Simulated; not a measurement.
Zero-point energy: B3LYP/6-31G* against CCSD(T) for 7 period-3 main-group species (kcal/mol; each level at its own relaxed geometries; where no basis is named, def2-TZVP; correlated levels with the program's default frozen cores; DFT functionals carry a dispersion term only where D3 is named; B3LYP without a tag has the VWN-RPA local term).

```
species                                                      quantity  B3LYP/6-31G*
-----------------------------------------  --------------------------  ------------
AlH2F, singlet                             harmonic zero-point energy          9.76
O2S, singlet                               harmonic zero-point energy          4.26
[H3Si]+, singlet                           harmonic zero-point energy         14.02
CCl2, singlet                              harmonic zero-point energy          2.49
SH4, singlet                               harmonic zero-point energy         21.34
CH2Si, bonds 2 C–H, 1 C–Si (C2v), singlet  harmonic zero-point energy         13.88
[H3Si2]+, singlet                          harmonic zero-point energy         14.84
```

[H3Si2]+ is taken as the H3Si–Si+ isomer (one Si–Si bond, all three H on one silicon).

Question: In which direction, and by how much, should these B3LYP/6-31G* values differ from CCSD(T)?

Answer: Over these rows B3LYP/6-31G* lies above CCSD(T) in 2 and below it in 5. Mean signed difference -0.05 kcal/mol (median -0.08), mean absolute 0.12 kcal/mol. Range: -0.24 (SH4, singlet) to +0.23 (CH2Si, bonds 2 C–H, 1 C–Si (C2v), singlet); the mean absolute value is 1.0 % of the mean CCSD(T) value.

| species | quantity | B3LYP/6-31G* | CCSD(T) | B3LYP/6-31G* − CCSD(T) |
|---|---|---|---|---|
| SH4, singlet | harmonic zero-point energy | 21.34 | 21.58 | -0.24 |
| CCl2, singlet | harmonic zero-point energy | 2.49 | 2.62 | -0.12 |
| O2S, singlet | harmonic zero-point energy | 4.26 | 4.36 | -0.10 |
| [H3Si2]+, singlet | harmonic zero-point energy | 14.84 | 14.92 | -0.08 |
| [H3Si]+, singlet | harmonic zero-point energy | 14.02 | 14.05 | -0.03 |
| AlH2F, singlet | harmonic zero-point energy | 9.76 | 9.75 | +0.01 |
| CH2Si, bonds 2 C–H, 1 C–Si (C2v), singlet | harmonic zero-point energy | 13.88 | 13.65 | +0.23 |

CCSD(T) is a level with limits of its own, so these are differences from it and not errors. How the rows were picked: each rests on the lowest structure that CCSD(T) found for a species, here main-group singlets alone, and only if it has the bonds drawn (isomer and cluster sets apart). 39 such values of this class stand on points that pass the checks (modes over 15 cm⁻¹, clear bonding, no singlet with degenerate open orbitals and, where defined, T1 under 0.022 for singlets or 0.03 for open shells and <S²> within 0.1 of the pure value); d metals and atoms beyond krypton are not taken. For 39 of them B3LYP/6-31G* reaches like points (same bonds, angles within 12°, torsions within 30°, angle sums at three-coordinate atoms within 8°) that pass too. These 7, one a species, are a random draw from those not tabulated elsewhere. Differences are taken before rounding.

O2S, singlet, CCl2, singlet, CH2Si, bonds 2 C–H, 1 C–Si (C2v), singlet, [H3Si2]+, singlet: The log notes that the restricted HF determinant, a minimum among restricted ones, is lowered by spin polarisation, as is common in HF with low-lying triplets, stretched bonds or diradicals.
